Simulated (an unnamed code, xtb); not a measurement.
PBE against CCSD(T) for methylamine, multiplicity 1. Each level is taken at its own relaxed geometries (xtb for GFN2-xTB; the unnamed code for the rest; where no basis is named, def2-TZVP; correlated levels with the program's default frozen cores; DFT functionals carry a dispersion term only where D3 is named).

The structure compared is the lowest at CCSD(T) among those that both levels reach and that pass the checks made (modes over 15 cm⁻¹, clear bonding, no singlet with degenerate open orbitals and, where defined, T1 under 0.022 for singlets or 0.03 for open shells and <S²> within 0.1 of the pure value). Its geometry at PBE:

```xyz
7

C     -0.5599     0.1083    -0.0421
N      0.8773    -0.0840    -0.2610
H     -1.1206    -0.5398    -0.7313
H     -0.8274     1.1461    -0.2883
H     -0.9216    -0.0987     0.9847
H      1.1408    -1.0450    -0.0352
H      1.4114     0.5130     0.3733
```
Charge 0, spin multiplicity 1.

```
quantity                                    GFN2-xTB    PBE    MP2  CCSD(T)
------------------------------------------  --------  -----  -----  -------
[CH2-][NH3+] (Cs) above CN (Cs) (kcal/mol)      77.4   63.4   66.2        ?
mean C–H bond (Å)                              1.093  1.103  1.092        ?
mean N–C bond (Å)                              1.453  1.466  1.462        ?
mean N–H bond (Å)                              1.015  1.022  1.013        ?
highest mode (cm⁻¹)                             3414   3481   3610        ?
harmonic zero-point energy (kcal/mol)          39.25  38.99  40.66        ?
```

**Question.** Estimate the withheld CCSD(T) values from the levels shown.

**Answer.** 
- [CH2-][NH3+] (Cs) above CN (Cs) (kcal/mol), CCSD(T): 65.5
- mean C–H bond (Å), CCSD(T): 1.095
- mean N–C bond (Å), CCSD(T): 1.468
- mean N–H bond (Å), CCSD(T): 1.016
- highest mode (cm⁻¹), CCSD(T): 3552
- harmonic zero-point energy (kcal/mol), CCSD(T): 40.23

PBE − CCSD(T): [CH2-][NH3+] (Cs) above CN (Cs) (kcal/mol) -2.0; mean C–H bond (Å) +0.007; mean N–C bond (Å) -0.001; mean N–H bond (Å) +0.006; highest mode (cm⁻¹) -71; harmonic zero-point energy (kcal/mol) -1.24.

Energy differences are electronic, without zero-point terms. The ab initio and DFT runs are restricted. CCSD(T) started from a stationary point reached with frozen-core MP2/def2-TZVP. Only some starts were tried; other isomers or loose complexes may lie lower. Modes are matched by rank, not by symmetry. 

CCSD(T) is a level with limits of its own, so these are differences from it and not errors. Differences are taken before rounding.
Bonds are judged by distance (1.2 times the sum of covalent radii, 1.32 for bridging hydrogen, 1.5 where pieces are held stiffly; atoms across a flat four-ring of two O, N, S or halogen bridges, and doubly bridged s-block atoms, are not joined).
